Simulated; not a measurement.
in.yaml

```yaml
crystal:
  periodic: [false, false, false]
  atoms:
    - {symbol: B, position_ang: [0.000000, 0.000000, 0.322175]}
    - {symbol: C, position_ang: [0.000000, 0.000000, -4.608292]}
    - {symbol: H, position_ang: [0.000000, 0.000000, 4.286117]}
basis:
  gaussian: {orbitals: 6-31G}
magnetization: {spin_polarized: false}
hamiltonian: {xc: {name: B3LYP}}
correlation: {method: bccd, electrons: outside_noble_gas}
```

```sh
$ dft run in.yaml --threads 1 --pin off --events-out ev --progress --plain --max-ram 2393MiB
```

(1) How does this run end?

Results:

(1) Converged. The input was made wrong on purpose (coordinates in the wrong unit), so the run isn't a sound calculation of what was asked.
```
286 factors; integrals over basis functions are off by at most 1.6e-4 eV
mean field evaluation 1: about -1705.5383 eV, gradient 1.7e1 eV
mean field evaluation 2: about -1705.5362 eV, gradient 1.7e1 eV
mean field evaluation 4: about -1676.2480 eV, gradient 4.9e1 eV
mean field evaluation 8: about -1710.9729 eV, gradient 2.8e-2 eV
mean field evaluation 16: about -1710.9707 eV, gradient 2.9e-3 eV
mean field evaluation 32: about -1678.2274 eV, gradient 4.4e1 eV
mean field evaluation 64: about -1710.9673 eV, gradient 2.8e-1 eV
mean field evaluation 96: about -1698.7086 eV, gradient 1.5e1 eV
mean field -1710.97066821 eV, -62.8770123192 hartree, gradient 1.1e-9 eV, S^2 0.000000; 6 other end points of the search recorded, 0 dependent functions left out; unrestricted orbitals would lower it
mean field evaluation 128: about -1705.2052 eV, gradient 1.2e-1 eV
unrestricted determinant -1705.20999507 eV, -62.6653114861 hartree, S^2 1.9975
2 core orbitals not correlated: weight in the atoms' cores, before any rotation towards them, 1.000 or more for the frozen orbitals, at most 0.000 for the correlated occupied ones
reference -1699.27889845 eV, -62.4473477054 hartree; 4, 4 occupied and 14, 14 virtual orbitals, 286 factors
second order -4.71434998 eV of doubles, -0.34240853 eV of singles
cycle   1  -3.75625990 eV  change    -1.3e0 eV  update   1.5e-1
...
cycle  13  -7.07868724 eV  change   -2.4e-2 eV  update   3.2e-3
cycle  14  -7.07993188 eV  change   -1.2e-3 eV  update   1.0e-3
cycle  15  -7.08185418 eV  change   -1.9e-3 eV  update   3.7e-4
cycle  16  -7.08135519 eV  change    5.0e-4 eV  update   1.2e-4
cycle  17  -7.08168598 eV  change   -3.3e-4 eV  update   7.0e-5
cycle  18  -7.08138444 eV  change    3.0e-4 eV  update   3.3e-5
cycle  19  -7.08156450 eV  change   -1.8e-4 eV  update   1.4e-5
cycle  20  -7.08155420 eV  change    1.0e-5 eV  update   5.5e-6
cycle  21  -7.08154455 eV  change    9.7e-6 eV  update   2.6e-6
cycle  22  -7.08154377 eV  change    7.7e-7 eV  update   9.7e-7
WARN: these amplitudes may be one of several solutions (largest doubles amplitude 0.87, level shift 9.82 eV)
WARN: in the space of 9 natural orbitals, full CI finds another state of this spin 1.696 eV below this run's state, or below the method's energy where it doesn't find this run's state
Total energy: -1706.36044222 eV, -62.7075896390 hartree
```

Run time: the BCCD/6-31G run behind this (3 atoms in its input) took 2.7 s of wall time on one thread of Arm Neoverse V1. The host was shared, and the program was a development build.
